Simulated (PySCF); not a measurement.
Compound: C5H8.
InChI=1S/C5H8/c1-3-5-4-2/h3-5H,1H2,2H3/b5-4-

A linear-response calculation (PySCF, def2-SVPD basis, gas phase, vertical, core orbitals frozen in the response) gave these numbers; the functional is withheld.

Orbital energies (eV): HOMO-3 -12.38, HOMO-2 -11.31, HOMO-1 -11.02, HOMO -8.24, LUMO 1.00, LUMO+1 2.60, LUMO+2 2.93.

```csv
state,E (eV),f,"main configurations (H = HOMO, L = LUMO)"
S1,5.73,0.741,H→L (98%)
S2,6.75,0.0001,"H→L+1 (80%), H→L+2 (12%)"
S3,7.07,0.021,"H→L+2 (52%), H→L+3 (32%), H→L+1 (9%)"
S4,7.21,0.0004,H-2→L (95%)
S5,7.39,0.023,"H→L+3 (60%), H→L+2 (28%)"
S6,7.43,0.031,"H→L+4 (72%), H-1→L (26%)"
```

Triplets, Tamm–Dancoff:

```tsv
state	E (eV)	λ (nm)	main configurations (H = HOMO, L = LUMO)
T1	3.19	388.3	H→L (94%)
T2	5.15	240.5	H-1→L (54%), H→L+4 (40%)
T3	6.76	183.5	H→L+1 (76%), H→L+2 (14%)
T4	6.88	180.2	H-2→L (88%)
```

Vertical ionisation energy by ΔSCF with the same functional: 8.46 eV. Mean static polarisability: 69.0 au.

Task: Which of these was used?
A. B3LYP
B. HF
C. wB97X-D
D. PBE

Result: C. wB97X-D is range-separated, 22% exact exchange at short range and 100% at long range (ω = 0.2 bohr⁻¹). In this run −ε(HOMO) = 8.24 eV differs from the ΔSCF value by -0.22 eV, and S1 differs from the orbital gap of 9.24 eV by -3.51 eV. The ratio −ε(HOMO)/IP is 0.97. Small neutral molecules mostly give 0.89 to 0.99 with wB97X-D, 0.5 to 0.7 with PBE, 0.67 to 0.83 with B3LYP; with Hartree–Fock the ratio is 1 or more (Koopmans' value less the relaxation energy is the ΔSCF value).

Theory: PySCF, TDDFT wB97X-D/def2-SVPD, vertical, gas phase, core orbitals frozen in the response. Geometry: PBE0-D3(BJ)/def2-SVP, one conformer, isolated molecule.

Conformer computed: `[CH2:1]=[CH:2]/[CH:3]=[CH:4]\[CH3:5]`: C1–C2–C3–C4 180°.

The TDDFT wB97X-D/def2-SVPD run behind this (13 atoms in its input) took 23 s of wall time on one thread (processor not recorded).
